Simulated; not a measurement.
Gas-phase electronic energies from the program, PBE0-D4/def2-TZVP geometries. CBS: MP2 limit from def2 TZ/QZ plus the TZ coupled-cluster correction, frozen cores. DFT in def2-TZVPP. B3LYP here is the variant with VWN-RPA as its local correlation; programs differ in this. Each species was taken in one conformer, which may not be the lowest.

Reaction (substitution at a C–C bond): `OCCCS` + `NC=C=O` → `O=C=CNCO` + `CCS`

`OCCCS`:

Cartesian coordinates in Å:
```
O 1.083 -0.719 2.136
C -0.007 -0.579 1.253
C 0.357 0.163 -0.021
C -0.803 0.227 -0.995
S -0.470 1.196 -2.487
H 1.389 0.158 2.381
H -0.329 -1.598 1.017
H -0.855 -0.081 1.747
H 0.680 1.181 0.221
H 1.212 -0.338 -0.487
H -1.133 -0.774 -1.282
H -1.663 0.725 -0.539
H 0.540 0.439 -2.946
```

`NC=C=O`:

```xyz
7

N     0.782   -0.238   -0.809
C    -0.482   -0.290   -0.150
C    -0.704    0.374    0.965
O    -0.872    0.969    1.945
H     1.029    0.686   -1.133
H     1.538   -0.619   -0.258
H    -1.292   -0.883   -0.560
```

`O=C=CNCO`:

Cartesian coordinates in Å:
```
O -0.252 -0.508 3.060
C -0.436 0.121 2.104
C -0.583 0.852 1.017
N 0.297 0.702 -0.086
C 0.036 -0.412 -0.957
O 0.819 -0.223 -2.107
H -1.396 1.570 0.987
H 1.276 0.766 0.156
H -1.038 -0.400 -1.185
H 0.272 -1.388 -0.495
H 1.006 -1.081 -2.493
```

`CCS`:

Cartesian coordinates in Å:
```
C 0.761 0.011 0.590
C -0.583 0.361 -0.011
S -1.307 -0.956 -1.024
H 0.696 -0.897 1.191
H 1.121 0.825 1.227
H 1.508 -0.157 -0.190
H -1.326 0.531 0.772
H -0.531 1.277 -0.602
H -0.337 -0.995 -1.952
```

| level | ΔE (kcal/mol) | difference from CCSD(T)/CBS |
| --- | --- | --- |
| PBE-D4 | 3.1 | -1.0 |
| r2SCAN-D4 | 3.1 | -1.0 |
| B3LYP-D4 | 3.1 | -1.0 |
| B2PLYP | 3.3 | -0.8 |
| PBE | 3.0 | -1.1 |
| r2SCAN | 3.1 | -1.0 |
| PBE0 | 3.4 | -0.7 |
| B3LYP | 3.0 | -1.1 |
| HF/def2-TZVPP | 3.1 | -1.0 |
| MP2/def2-TZVPP | 3.9 | -0.2 |
| SCS-MP2/def2-TZVPP | 3.7 | -0.4 |
| HF/def2-QZVPP | 3.1 | -1.0 |
| MP2/def2-QZVPP | 4.1 | 0.0 |
| HF/CBS(def2) | 3.0 | -1.1 |
| MP2/CBS(def2) | 4.2 | 0.1 |
| CCSD/CBS(def2) | 4.2 | 0.1 |
| CCSD(T)/CBS | 4.1 | 0 |

Largest T1 diagnostic among the species: 0.015.

In def2-TZVPP, CCSD(T) changes the Hartree–Fock value by +0.8 kcal/mol (the triples alone add −0.1 kcal/mol) and MP2 changes it by +0.8 kcal/mol.

CCSD(T)/CBS has its own doubt, a few kJ/mol and more with outer-core shells, so smaller differences from it don't rank the levels.

Wall-clock times of runs on species here (7 to 13 atoms): PBE-D4/def2-TZVPP single point (4 runs), 1.4 to 2.5 s each; PBE0-D4/def2-TZVPP single point (4 runs), 1.4 to 2.8 s each; r2SCAN-D4/def2-TZVPP single point (4 runs), 2.3 to 4.8 s each; PBE0-D4/def2-TZVP relaxation (4 runs), 11 to 40 s each; PBE0-D4/def2-TZVP vibrational analysis (2 runs), 47 to 50 s each; CCSD(T)/def2-TZVPP single point (4 runs), 15 s to 4.1 min each. They ran on 2 to 4 threads of various Arm Neoverse and Intel Xeon processors. The hosts were shared with other jobs. The program was a development build.
